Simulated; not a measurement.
# Other spins and charges of HBN, quartet at one geometry

Geometry (PBE0/def2-TZVP stationary point for this spin, not checked as a minimum):

```xyz
3

B     0.0000   -0.1852    0.7730
N     0.0000    0.0874   -0.7050
H     0.0000    0.7718    1.5065
```

Basis 6-31G. Correlated methods freeze the noble-gas cores. R marks a restricted (for open shells ROHF) determinant, U an unrestricted one. Active spaces: valence = (9e, 9o) chosen from the atoms' valence shells.

Gaps are energies of the second state less the first, at fixed atoms, for a selection of the levels run; each method lands on the state that its own search finds for that charge and spin.

Unrestricted rows (U, and Kohn–Sham where it breaks symmetry) aren't spin-pure: their determinants' ⟨S²⟩ exceeds S(S+1) by up to 0.15, so they mix in states of higher spin. HF rows: RHF is the determinant under the cluster runs, UHF is the lowest solution found. Coupled cluster chose its determinant by a search with trial CCSD, here up to 1.38 eV above the lowest Hartree–Fock solution of its kind, and MP2 stands on that determinant too. For open shells CISD and CISDTQ are restricted-active-space CI with the open shells as a complete middle space. A value is left out where its run failed or describes another state than the reference as far as symmetry and spin tell, or, spin-broken singlets apart, can't be checked.

Doublet less quartet: -1.701 eV at full CI (quartet A'', doublet A', in Cs).

Large singles or doubles amplitudes warn of static correlation in the HBN doublet.

```tsv
level	gap (eV)	error (meV)	⟨S²⟩ where 0.1 over S(S+1) (first / second)
UCCSD	-1.448	253	– / 0.90
RCCSD(T)	-1.656	45	– / –
UCCSD(T)	-1.636	65	– / 0.90
BCCD(T)	-1.644	57	– / –
RCCSDT	-1.682	19	– / –
UCCSDT	-1.685	16	– / 0.90
UCCSDTQ	-1.698	3	– / 0.90
CASSCF (valence space)	-1.814	-113	– / –
MRCISD (valence space)	-1.700	1	– / –
wB97M-V	-1.500	201	– / –
```

Removing an electron, to the triplet: 8.431 eV at full CI (quartet A'', triplet ion A'', in Cs).

Large singles or doubles amplitudes warn of static correlation in the HBN⁺ triplet.

```json
{"level": "RHF", "gap (eV)": "9.028", "error (meV)": "597"}
{"level": "UHF", "gap (eV)": "8.998", "error (meV)": "567"}
{"level": "RMP2", "gap (eV)": "8.667", "error (meV)": "236"}
{"level": "UMP2", "gap (eV)": "8.675", "error (meV)": "244"}
{"level": "CISD", "gap (eV)": "8.589", "error (meV)": "158"}
{"level": "RCCSD", "gap (eV)": "8.536", "error (meV)": "105"}
{"level": "UCCSD", "gap (eV)": "8.536", "error (meV)": "105"}
{"level": "RCCSD(T)", "gap (eV)": "8.452", "error (meV)": "21"}
{"level": "UCCSD(T)", "gap (eV)": "8.456", "error (meV)": "25"}
{"level": "BCCD(T)", "gap (eV)": "8.467", "error (meV)": "36"}
{"level": "RCCSDT", "gap (eV)": "8.433", "error (meV)": "2"}
{"level": "UCCSDT", "gap (eV)": "8.433", "error (meV)": "2"}
{"level": "CISDTQ", "gap (eV)": "8.436", "error (meV)": "5"}
{"level": "RCCSDT(Q)", "gap (eV)": "8.430", "error (meV)": "-1"}
{"level": "UCCSDT(Q)", "gap (eV)": "8.424", "error (meV)": "-7"}
{"level": "RCCSDTQ", "gap (eV)": "8.430", "error (meV)": "-1"}
{"level": "UCCSDTQ", "gap (eV)": "8.430", "error (meV)": "-1"}
{"level": "CASSCF (valence space)", "gap (eV)": "7.919", "error (meV)": "-512"}
{"level": "NEVPT2 (valence space)", "gap (eV)": "8.313", "error (meV)": "-118"}
{"level": "NEVPT4(SD) (valence space)", "gap (eV)": "8.416", "error (meV)": "-15"}
{"level": "MRCISD (valence space)", "gap (eV)": "8.411", "error (meV)": "-20"}
{"level": "MRCISD+Q (valence space)", "gap (eV)": "8.432", "error (meV)": "1"}
{"level": "PBE", "gap (eV)": "8.783", "error (meV)": "352"}
{"level": "r2SCAN", "gap (eV)": "9.080", "error (meV)": "649"}
{"level": "PBE0", "gap (eV)": "9.061", "error (meV)": "630"}
{"level": "B3LYP", "gap (eV)": "8.980", "error (meV)": "549"}
{"level": "wB97M-V", "gap (eV)": "8.745", "error (meV)": "314"}
{"level": "B2PLYP", "gap (eV)": "8.796", "error (meV)": "365"}
{"level": "RPA-PBE", "gap (eV)": "8.370", "error (meV)": "-61"}
```

Removing an electron, to the quintet: 11.244 eV at full CI (quartet A'', quintet ion A'', in Cs).

```
                   level  gap (eV)  error (meV)
                   UCCSD    11.227          -17
                UCCSD(T)    11.241           -3
                 BCCD(T)    11.240           -4
                  RCCSDT    11.242           -2
                  UCCSDT    11.241           -3
               RCCSDT(Q)    11.244            0
                 UCCSDTQ    11.243           -1
MRCISD+Q (valence space)    11.250            6
                 wB97M-V    12.174          930
                 RPA-PBE    11.451          207
```

Sextet less quartet: 4.903 eV at full CI (quartet A'', sextet A', in Cs).

| level | gap (eV) | error (meV) |
| --- | --- | --- |
| RMP2 | 4.888 | -15 |
| RCCSD | 4.885 | -18 |
| UCCSD | 4.884 | -19 |
| RCCSD(T) | 4.898 | -5 |
| UCCSD(T) | 4.897 | -6 |
| UCCSDT | 4.899 | -4 |
| RCCSDT(Q) | 4.902 | -1 |
| UCCSDT(Q) | 4.901 | -2 |
| RCCSDTQ | 4.902 | -1 |
| RPA-PBE | 4.916 | 13 |

In so small a basis the reference is far from its limit while semilocal and hybrid functionals are nearer theirs (RPA and double hybrids share part of the reference's basis error), so the functionals' errors here hold much of the reference's basis and frozen-core error, which can add to them or hide them. The set has no polarisation functions, which weighs most on the reference.

Full CI is exact within this basis and frozen core; it isn't the basis-set limit. The frozen core follows each run's orbitals, which can shift R against U totals by a few meV.

Time and hardware: 114 timed runs behind this (inputs of 3 atoms) took 0.21 s to 3.2 min of wall time each (median 1.4 s), on one thread of Arm Neoverse V1. Of these: B3LYP/6-31G (5 runs), 0.39 to 0.84 s each; CCSD(T)/6-31G (10 runs), 0.48 to 2 s each; BCCD(T)/6-31G (5 runs), 0.45 to 1.9 s each; PBE/6-31G (5 runs), 0.39 to 0.87 s each; wB97M-V/6-31G (5 runs), 1.8 to 3.2 s each; CCSDTQ/6-31G (10 runs), 17 to 53 s each. Launch command: `dft run in.yaml --threads 1 --pin off --events-out ev --progress --plain --max-ram 2393MiB`. The times give a sense of scale, and aren't a controlled comparison. The hosts were shared with other jobs. The program was a development build.
